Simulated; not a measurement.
Input file:

```yaml
crystal:
  periodic: [false, false, false]
  atoms:
    - {symbol: P, position_ang: [0.000000, 0.016898, 0.459516]}
    - {symbol: Li, position_ang: [0.000000, -0.011531, -2.606888]}
    - {symbol: H, position_ang: [0.000000, 0.906590, 2.973743]}
    - {symbol: H, position_ang: [0.000000, -1.346468, 0.857311]}
basis:
  gaussian: {orbitals: 6-31G}
magnetization: {spin_polarized: true, initial_magnetization: 2}
hamiltonian: {xc: {name: wB97M-V}}
output: {forces: true, orbitals: {seedname: orbitals}}
```

```sh
$ dft run in.yaml --threads 1 --pin off --events-out ev --progress --plain --max-ram 2393MiB
```

Task: Roughly how long does this take on 1 thread of Arm Neoverse V1, shared host, and how much host memory?

Result: 9.5 s wall and 0.19 GiB.

```
  # Of w^i u^j: cxij and so on, Table III.
  gx(w, u) = 1 - cx + cx01*u + cx10*w
  gss(w, u) = css00 + css04*u^4 + css10*w + css20*w^2 + css43*w^4*u^3
  gos(w, u) = cos00 + cos10*w + (cos20 + cos21*u)*w^2 + (cos60 + cos61*u)*w^6
      + integral(e_c_pw_mod_opposite_spin*gos(b97_w_opposite, b97_u_opposite)) + vv10(b, c)
330 factors; integrals over basis functions are off by at most 2.5e-4 eV
141 factors; integrals over basis functions are off by at most 3.6e-5 eV
mean field evaluation 1: about -9518.1544 eV, gradient 6.7e0 eV
mean field evaluation 2: about -9519.0101 eV, gradient 3.2e0 eV
mean field evaluation 4: about -9519.2249 eV, gradient 6.8e-1 eV
mean field evaluation 8: about -9519.2778 eV, gradient 6.3e-2 eV
mean field evaluation 16: about -9519.2780 eV, gradient 1.2e-3 eV
mean field evaluation 32: about -9519.1339 eV, gradient 1.3e0 eV
mean field -9519.27803051 eV, -349.8270152227 hartree, gradient 3.8e-5 eV, S^2 2.004402; 3 other end points of the search recorded, 0 dependent functions left out
the calculation of the forces begins
reference -9519.27807594 eV, -349.8270168925 hartree; 11, 9 occupied and 15, 17 virtual orbitals, 330 factors
Total energy: -9519.27807594 eV, -349.8270168925 hartree
Atom 0 at     0.000000     0.016898     0.459516 Å, force     0.000000     0.978200    -1.146563 eV/Å
Atom 1 at     0.000000    -0.011531    -2.606888 Å, force    -0.000000    -0.077441     1.254033 eV/Å
Atom 2 at     0.000000     0.906590     2.973743 Å, force    -0.000000    -0.076163    -0.174392 eV/Å
Atom 3 at     0.000000    -1.346468     0.857311 Å, force    -0.000000    -0.824596     0.066922 eV/Å
Dipole moment:     0.000000    -0.135931    -1.926540 e Å
```

Forces (eV/Å):
```
P    0.000  0.978 -1.147
Li   0.000 -0.077  1.254
H    0.000 -0.076 -0.174
H    0.000 -0.825  0.067
```
